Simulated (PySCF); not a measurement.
An unknown is described by computed data only.

Formula: C8H10O.

* Dipole: 1.62 D [PBE0/pcSseg-1]
* NMR, other nuclei: isotropic shieldings of nuclei other than C and H, by class: 271 (1 O) ppm [GIAO PBE0/pcSseg-1]
* Rotational structure: rotational constants A, B, C: 3.480, 1.116, 0.992 GHz [GFN2-xTB]
* 13C NMR: chemical shifts (computed TMS as zero) by class: 154.6 (1 C), 134.2 (2 C), 132.2 (1 C), 129.4 (2 C), 76.1 (1 C), 32.1 (1 C) ppm [GIAO PBE0/pcSseg-1]
* 1H NMR: chemical shifts (computed TMS as zero) by class: 7.67 (2 H), 7.55 (1 H), 7.40 (2 H), 4.71 (1 H), 1.32 (3 H), 1.15 (1 H) ppm [GIAO PBE0/pcSseg-1]

The electronic properties come from PySCF, for the isolated species, density fitting. Levels stand in brackets. The structure is a single GFN2-xTB conformer in the gas phase; no vibrational or solvent corrections. NMR values are class means; diastereotopic atoms form classes of their own.

Problem. What is the compound? Reason from the data.

Solution. Numbering: `[CH3:1][C@@H:2]([OH:3])[c:4]1[cH:5][cH:6][cH:7][cH:8][cH:9]1`. Its formula, C8H10O, gives 4 degrees of unsaturation: 1 ring and 3 π bonds in the structure found (Kekulé form). 8 carbons fall into 6 classes; from least to most shielded: substituted aromatic carbon [C4] (154.6 ppm), aromatic CH carbon [C6/C8] (134.2 ppm, 2 C), aromatic CH carbon [C7] (132.2 ppm), aromatic CH carbon [C5/C9] (129.4 ppm, 2 C, up to 5.0 ppm apart in this geometry), carbinol carbon (C–OH) [C2] (76.1 ppm), methyl carbon [C1] (32.1 ppm). Hydrogen classes from least to most shielded: 2 H on the meta carbons, C6/C8 (7.67 ppm), 1 H on the para carbon, C7 (7.55 ppm), 2 H on the ortho carbons, C5/C9 (7.40 ppm), 1 H on a carbinol carbon (C–OH), C2 (4.71 ppm), 3 H on a methyl carbon, C1 (1.32 ppm, a mean of values up to 0.8 ppm apart in this geometry), 1 H on an alcohol oxygen, O3 (1.15 ppm). The other shieldings belong to: 271 ppm, alcohol oxygen [O3]. The optimised geometry has point group C1 and is an asymmetric top. Structure: `C[C@@H](O)c1ccccc1` (1-phenylethanol). Computed isomers that give other values at the same levels: `CCOc1ccccc1` (13C chemical shifts (computed TMS as zero) by class: 166.1 (1 C), 134.8 (2 C), 125.1 (1 C), 118.2 (2 C), 65.0 (1 C), 17.7 (1 C) ppm); `COCc1ccccc1` (13C chemical shifts (computed TMS as zero) by class: 145.7 (1 C), 134.1 (2 C), 134.0 (2 C), 133.3 (1 C), 78.8 (1 C), 57.9 (1 C) ppm); `CCc1ccccc1O` (13C chemical shifts (computed TMS as zero) by class: 160.6 (1 C), 136.5 (1 C), 135.8 (1 C), 132.2 (1 C), 125.7 (1 C), 117.9 (1 C), 29.0 (1 C), 18.8 (1 C) ppm). The assignments are read from this structure; whether some other isomer fits the data as well wasn't checked. The mirror image fits equally.

The values belong to the conformer `[CH3:1][C@@H:2]([OH:3])[c:4]1[cH:5][cH:6][cH:7][cH:8][cH:9]1`: C1–C2–C4–C5 98°, H–O3–C2–C1 61°.

Run times: 4 timed runs behind this (PBE0/pcSseg-1 NMR shielding; inputs of 19 atoms) needed 32 to 44 s of wall time each, on one thread (processor not recorded).
